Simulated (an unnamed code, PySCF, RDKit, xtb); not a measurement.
# MgHSF: which of the isomers drawn lies lowest?, part 2 of 2

A sample of isomers of MgHSF is drawn. Aim: find which of them has the lowest free energy at 298.15 K, then its properties. The sample is small against all isomers, and the most stable one of this formula need not be in it. One structure proposed beforehand is put among the starts (marked given), to see whether the search confirms or beats it.

xtb, the unnamed code and PySCF; isolated molecules.

### Step 13. Frequencies after a tight-binding relaxation (GFN2-xTB)

start.xyz reads:

```xyz
4
c124
F     -1.585913     0.656776    -1.815181
Mg    -0.455969     0.407952    -0.494115
S      1.021954     0.107095     1.238427
H      1.075428    -1.232122     1.050669
```

On the command line:

```bash
$ xtb start.xyz --gfn 2 --ohess tight
```

What it wrote (excerpt; [...] marks lines left out):

```text
* xtb version 6.7.1
[...]
          :  # basis functions                  25          :
[...]
          :  # electrons                        16          :
[...]
          :  Hamiltonian                  GFN2-xTB          :
[...]
          :  net charge                          0          :
          :  unpaired electrons                  0          :
[...]
   *** convergence criteria satisfied after 16 iterations ***
[...]
   *** GEOMETRY OPTIMIZATION CONVERGED AFTER 27 ITERATIONS ***
[...]
   *** convergence criteria satisfied after 3 iterations ***
[...]
         ::                     SUMMARY                     ::
         :::::::::::::::::::::::::::::::::::::::::::::::::::::
         :: total energy              -9.113129319997 Eh    ::
         :: gradient norm              0.000059860885 Eh/a0 ::
         :: HOMO-LUMO gap              1.898225246280 eV    ::
         ::.................................................::
         :: SCC energy                -9.133831538848 Eh    ::
         :: -> isotropic ES            0.089861444543 Eh    ::
         :: -> anisotropic ES          0.003609381518 Eh    ::
         :: -> anisotropic XC          0.000973226433 Eh    ::
         :: -> dispersion             -0.001522473100 Eh    ::
         :: repulsion energy           0.020702218851 Eh    ::
         :: add. restraining           0.000000000000 Eh    ::
         :: total charge              -0.000000000000 e     ::
         :::::::::::::::::::::::::::::::::::::::::::::::::::::
[...]
         8        2.0000           -0.3997336             -10.8773 (HOMO)
         9                         -0.3299750              -8.9791 (LUMO)
[...]
     #   Z          covCN         q      C6AA      α(0)
     1   9 F        0.639    -0.382    13.326     4.308
     2  12 Mg       1.445     0.469   124.963    27.721
     3  16 S        1.725    -0.272   152.725    20.802
Molecule has the following symmetry elements: (sigma)
It seems to be the Cs point group
     4   1 H        0.928     0.184     1.182     1.700
[...]
          | TOTAL ENERGY               -9.113129319995 Eh   |
          | TOTAL ENTHALPY             -9.097806808626 Eh   |
          | TOTAL FREE ENERGY          -9.132149112172 Eh   |
          | GRADIENT NORM               0.000059874277 Eh/α |
[...]
```

### Step 14. Electronic excitations (TD-CAM-B3LYP/def2-SVPD)

An in-house driver calls PySCF's response routines at TD-CAM-B3LYP/def2-SVPD; it has no typed input.

What it wrote:

```text
coarse grid: 4960 points
cycle   1  E = -698.3948112026  dE = -5.345e-02  |g| = 6.785e-01  |ddm| = 2.215e+00
cycle   2  E = -698.2873951184  dE =  1.074e-01  |g| = 1.114e+00  |ddm| = 1.370e+00
cycle   3  E = -698.4932116123  dE = -2.058e-01  |g| = 6.261e-02  |ddm| = 7.290e-01
cycle   4  E = -698.4944351404  dE = -1.224e-03  |g| = 2.466e-02  |ddm| = 1.283e-01
cycle   5  E = -698.4946422663  dE = -2.071e-04  |g| = 3.104e-03  |ddm| = 3.504e-02
cycle   6  E = -698.4946512294  dE = -8.963e-06  |g| = 1.045e-03  |ddm| = 9.173e-03
final grid: 40256 points
cycle   7  E = -698.5558944539  dE = -9.215e-06  |g| = 1.001e-03  |ddm| = 1.110e-02
cycle   8  E = -698.5558947889  dE = -3.349e-07  |g| = 6.569e-04  |ddm| = 1.907e-03
cycle   9  E = -698.5558948646  dE = -7.576e-08  |g| = 3.398e-04  |ddm| = 6.741e-04
cycle  10  E = -698.5558948893  dE = -2.469e-08  |g| = 7.679e-05  |ddm| = 2.674e-04
cycle  11  E = -698.5558948919  dE = -2.619e-09  |g| = 1.502e-05  |ddm| = 1.543e-04
cycle  12  E = -698.5558948921  dE = -1.867e-10  |g| = 4.168e-06  |ddm| = 3.789e-05
converged SCF energy = -698.5558948921

Static polarisability (au): isotropic 43.537, principal 38.058 40.639 51.912

Singlet excitations
state   eV       nm        f      main configurations
  1   4.5542    272.2   0.04703   H->L 0.97
  2   5.7794    214.5   0.00004   H->L+1 0.78, H->L+4 0.12
  3   5.9293    209.1   0.10198   H-1->L 0.76, H->L+2 0.18
  4   6.3493    195.3   0.00624   H->L+3 0.51, H->L+6 0.16, H->L+1 0.12
  5   6.6704    185.9   0.18138   H->L+2 0.60, H-1->L 0.15
  6   7.1517    173.4   0.06867   H-1->L+1 0.67, H-3->L 0.14
  7   7.2879    170.1   0.01726   H-2->L 0.84, H-1->L+2 0.08
  8   7.3310    169.1   0.06565   H-3->L 0.80, H-1->L+1 0.12

Triplet excitations (Tamm-Dancoff, eV): 4.2454 5.2392 5.5573
```

The roots found:

| excited state | energy (eV) | strength |
| --- | --- | --- |
| 1 | 4.554 | 0.0470 |
| 2 | 5.779 | 0.0000 |
| 3 | 5.929 | 0.1020 |
| 4 | 6.349 | 0.0062 |
| 5 | 6.670 | 0.1814 |
| 6 | 7.152 | 0.0687 |
| 7 | 7.288 | 0.0173 |
| 8 | 7.331 | 0.0657 |

### Step 15. NMR shieldings (GIAO PBE0/pcSseg-1)

An in-house driver calls PySCF's response routines at GIAO PBE0/pcSseg-1; it has no typed input.

What it wrote:

```text
coarse grid: 4960 points
cycle   1  E = -698.2993228005  dE =  2.443e-02  |g| = 7.555e-01  |ddm| = 1.951e+00
cycle   2  E = -698.0826862555  dE =  2.166e-01  |g| = 1.393e+00  |ddm| = 1.524e+00
cycle   3  E = -698.4055595341  dE = -3.229e-01  |g| = 1.012e-01  |ddm| = 9.680e-01
cycle   4  E = -698.4080123322  dE = -2.453e-03  |g| = 5.211e-02  |ddm| = 1.897e-01
cycle   5  E = -698.4086578589  dE = -6.455e-04  |g| = 5.483e-03  |ddm| = 5.665e-02
cycle   6  E = -698.4086642598  dE = -6.401e-06  |g| = 8.438e-04  |ddm| = 5.265e-03
final grid: 40256 points
cycle   7  E = -698.4334871722  dE = -1.504e-05  |g| = 3.937e-03  |ddm| = 1.193e-02
cycle   8  E = -698.4334868371  dE =  3.351e-07  |g| = 3.909e-03  |ddm| = 8.150e-03
cycle   9  E = -698.4334902313  dE = -3.394e-06  |g| = 6.440e-04  |ddm| = 4.520e-03
cycle  10  E = -698.4334902865  dE = -5.515e-08  |g| = 1.570e-04  |ddm| = 3.726e-04
cycle  11  E = -698.4334902904  dE = -3.948e-09  |g| = 4.788e-05  |ddm| = 1.631e-04
cycle  12  E = -698.4334902908  dE = -4.180e-10  |g| = 4.326e-06  |ddm| = 4.437e-05
converged SCF energy = -698.4334902908

GIAO shielding tensors (ppm)
atom      isotropic    diamagn.    paramagn.     s11        s22        s33       span
  0 F      403.342     474.252     -70.910    356.461    370.378    483.187    126.727
  1 Mg     504.103     709.429    -205.326    398.829    409.736    703.745    304.916
  2 S      879.861    1056.649    -176.787    787.048    834.040   1018.496    231.448
  3 H       32.437      29.121       3.317     24.514     27.282     45.517     21.003
```

Isotropic shieldings, averaged over atoms that the bond graph makes equivalent (absolute, not shifts):

| atoms | shielding (ppm) |
| --- | --- |
| F1 | 403.3 |
| Mg2 | 504.1 |
| S3 | 879.9 |
| H4 | 32.44 |

### Step 16. The cation at the same geometry (PBE0/def2-TZVPD)

input.yaml reads:

```yaml
crystal:
  periodic: [false, false, false]
  atoms:
    - symbol: F
      position_ang: [-1.585913, 0.656776, -1.815181]
    - symbol: Mg
      position_ang: [-0.455969, 0.407952, -0.494115]
    - symbol: S
      position_ang: [1.021954, 0.107095, 1.238427]
    - symbol: H
      position_ang: [1.075428, -1.232122, 1.050669]
basis:
  gaussian:
    orbitals: def2-TZVPD
total_charge: 1
magnetization:
  spin_polarized: true
  initial_magnetization: 1
hamiltonian:
  xc: pbe0
```

On the command line:

```bash
$ dft run input.yaml --threads 2 --pin off --max-ram 5220MiB --events-out events.jsonl --progress --plain --runs-dir runs
```

What it wrote:

```text
Warning: RAYON_NUM_THREADS=2 ignored (pool sized by the plan → 2); use --threads N
[... 2 set-up lines as earlier in the session ...]
  parameter a = 0.25
  parameter kappa = 0.804
  parameter beta = 0.06672455060314922
  exchange = (1 - a)*pbe_x(kappa = kappa, mu = beta*pi^2/3) + a*exact_x
  correlation = pbe_c(beta = beta)
871 factors; their error is unknown
mean field evaluation 1: about -18987.2391 eV, gradient 6.2e1 eV
mean field evaluation 2: about -18725.2841 eV, gradient 1.7e2 eV
mean field evaluation 4: about -18997.9319 eV, gradient 1.1e1 eV
mean field evaluation 8: about -18998.4225 eV, gradient 1.7e-1 eV
mean field evaluation 16: about -18998.4979 eV, gradient 1.5e-4 eV
mean field -18998.49785659 eV, -698.1819185852 hartree, gradient 3.6e-5 eV, S^2 0.755531; 3 other end points of the search recorded, 0 dependent functions left out
reference -18998.49789636 eV, -698.1819200468 hartree; 19, 18 occupied and 111, 112 virtual orbitals, 871 factors
Total energy: -18998.49789636 eV, -698.1819200468 hartree
```

It took 4.5 s on 2 threads of AMD EPYC 7R43 (Zen 3), shared host.

Difference from the parent: 9.85 eV.

### Step 17. The anion at the same geometry (PBE0/def2-TZVPD)

input.yaml reads:

```yaml
crystal:
  periodic: [false, false, false]
  atoms:
    - {symbol: F, position_ang: [-1.585913, 0.656776, -1.815181]}
    - {symbol: Mg, position_ang: [-0.455969, 0.407952, -0.494115]}
    - {symbol: S, position_ang: [1.021954, 0.107095, 1.238427]}
    - {symbol: H, position_ang: [1.075428, -1.232122, 1.050669]}
basis:
  gaussian: {orbitals: def2-TZVPD}
total_charge: -1
magnetization: {spin_polarized: true, initial_magnetization: 1}
hamiltonian: {xc: pbe0}
scf: {lower_state_search: "off"}
```

On the command line:

```bash
$ dft run input.yaml --threads 2 --pin off --max-ram 5220MiB --events-out events.jsonl --progress --plain --runs-dir runs
```

What it wrote (excerpt; [...] marks lines left out):

```text
Warning: RAYON_NUM_THREADS=2 ignored (pool sized by the plan → 2); use --threads N
[... 2 set-up lines as earlier in the session ...]
[...]
871 factors; their error is unknown
[...]
mean field -19008.67939678 eV, -698.5560832860 hartree, gradient 8.4e-6 eV, S^2 0.751588; 0 other end points of the search recorded, 0 dependent functions left out
reference -19008.67942462 eV, -698.5560843090 hartree; 20, 19 occupied and 110, 111 virtual orbitals, 871 factors
Total energy: -19008.67942462 eV, -698.5560843090 hartree
Checks for a lower state left out: stability, starts, cluster_reference, orbital_swaps, neighbouring_geometries, increment
```

Run time: 2.3 s. Hardware: 2 threads of AMD EPYC 7R43 (Zen 3), shared host.

Parent less the species with the added electron: 0.33 eV.

### Step 18. The triplet at the same geometry (PBE0/def2-TZVPD)

input.yaml reads:

```yaml
crystal:
  periodic: [false, false, false]
  atoms:
    - symbol: F
      position_ang: [-1.585913, 0.656776, -1.815181]
    - symbol: Mg
      position_ang: [-0.455969, 0.407952, -0.494115]
    - symbol: S
      position_ang: [1.021954, 0.107095, 1.238427]
    - symbol: H
      position_ang: [1.075428, -1.232122, 1.050669]
basis:
  gaussian:
    orbitals: def2-TZVPD
magnetization:
  spin_polarized: true
  initial_magnetization: 2
hamiltonian:
  xc: pbe0
```

On the command line:

```bash
$ dft run input.yaml --threads 2 --pin off --max-ram 5220MiB --events-out events.jsonl --progress --plain --runs-dir runs
```

What it wrote (excerpt; [...] marks lines left out):

```text
Warning: RAYON_NUM_THREADS=2 ignored (pool sized by the plan → 2); use --threads N
[... 7 set-up lines as earlier in the session ...]
871 factors; their error is unknown
mean field evaluation 1: about -19000.2543 eV, gradient 3.3e1 eV
mean field evaluation 2: about -18931.4982 eV, gradient 1.3e2 eV
mean field evaluation 4: about -19003.8448 eV, gradient 3.5e0 eV
mean field evaluation 8: about -19003.8983 eV, gradient 1.2e-1 eV
mean field evaluation 16: about -19003.9741 eV, gradient 4.1e-4 eV
mean field evaluation 32: about -19003.9741 eV, gradient 4.7e-5 eV
mean field -19003.97406468 eV, -698.3831655206 hartree, gradient 4.7e-5 eV, S^2 2.005725; 3 other end points of the search recorded, 0 dependent functions left out
reference -19003.97410213 eV, -698.3831668971 hartree; 20, 18 occupied and 110, 112 virtual orbitals, 871 factors
Total energy: -19003.97410213 eV, -698.3831668971 hartree
```

Wall time 4.8 s (2 threads of AMD EPYC 7R43 (Zen 3), shared host).

It lies 4.37 eV above the singlet.

### Step 19. Stability of the closed-shell solution (PBE0/def2-SVP)

geometry.xyz reads:

```xyz
4

F     -1.585913     0.656776    -1.815181
Mg    -0.455969     0.407952    -0.494115
S      1.021954     0.107095     1.238427
H      1.075428    -1.232122     1.050669
```

calc.py reads:

```python
# [F][Mg][SH]
from pyscf import gto, dft

mol = gto.M(
    atom='geometry.xyz',
    max_memory=3720,
    basis='def2-svp',
    verbose=3,
    charge=0,
)

ks = dft.RKS(mol, xc='pbe0')
ks = ks.density_fit(auxbasis='def2-universal-jkfit')
ks.grids.level = 3
ks.max_cycle = 100
ks.kernel()
if not ks.converged:
    ks = ks.newton().run(ks.mo_coeff, ks.mo_occ)

e_final = ks.e_tot
print('Final energy', e_final)
mo_i, mo_e, stable_i, stable_e = ks.stability(internal=True, external=True, return_status=True)
print('stable: internal', stable_i, 'external', stable_e)
```

On the command line:

```bash
$ OMP_NUM_THREADS=2 python calc.py
```

What it wrote:

```text
converged SCF energy = -698.208050268394
Final energy -698.208050268394
<class 'pyscf.df.df_jk.DFRKS'> wavefunction is stable in the internal stability analysis
<class 'pyscf.df.df_jk.DFRKS'> wavefunction is stable in the real -> complex stability analysis
<class 'pyscf.df.df_jk.DFRKS'> wavefunction is stable in the RHF/RKS -> UHF/UKS stability analysis
stable: internal True external True
```

### Step 20. Results

This closing draws on all 2 parts.

| quantity | value |
| --- | --- |
| lowest structure found | [F][Mg][SH], singlet, Cs |
| next finalist | [F][MgH][S] ‡, triplet, 78.5 kcal/mol higher in G |
| share at equilibrium, among the finalists | 100.0 % |
| funnel | 8 starts, 5 minima at GFN2-xTB, 5 screening runs, 3 relaxed, 2 ranked |
| harmonic wavenumbers, lowest and highest (PBE0-D4/def2-SVP) | 121 and 2702 cm⁻¹ |
| rotational constants, same geometry | 9.455, 0.08043, 0.07975 cm⁻¹ |
| dipole moment (PBE0/def2-TZVPD) | 0.84 D |
| HOMO energy (PBE0/def2-TZVPD) | -7.41 eV |
| LUMO energy (PBE0/def2-TZVPD) | -1.66 eV |
| HOMO–LUMO gap (PBE0/def2-TZVPD) | 5.75 eV |
| lowest excitation (TD-CAM-B3LYP/def2-SVPD) | 4.55 eV (f = 0.047) |
| strongest of the states computed, same level | 6.67 eV (f = 0.181) |
| lowest triplet excitation, same level, Tamm-Dancoff | 4.25 eV |
| vertical ionisation energy | 9.85 eV |
| vertical electron affinity | 0.33 eV |
| vertical triplet less singlet | +4.37 eV |

What this shows: The lowest structure found is `[F][Mg][SH]`. The margin of 78.5 kcal/mol over the next finalist is beyond the usual error of the last level; it says nothing of structures that weren't ranked. HF/STO-3G, r2SCAN-D4/def2-SVP, PBE0-D4/def2-SVP, HF/def2-TZVP and MP2/def2-TZVP already put its bonding pattern lowest among the structures in one piece. One minimum inside the window was never screened. The structure proposed beforehand is the winner. The search is not exhaustive (a finite list of starts, one conformer a finalist), so a lower isomer can't be ruled out. Only 1 drawn pattern was tried, so whole families of isomers are missing, and the result ranks this sample alone. Bonds to the alkali or alkaline-earth atom are largely ionic, and its place along soft bends is ill-defined. The lowest isomer need not be the one that is made and kept in a bottle, which depends on barriers.

‡ marks the bonded skeleton alone, with all bonds drawn single: no Lewis structure was assigned that passes a check against the bond lengths.
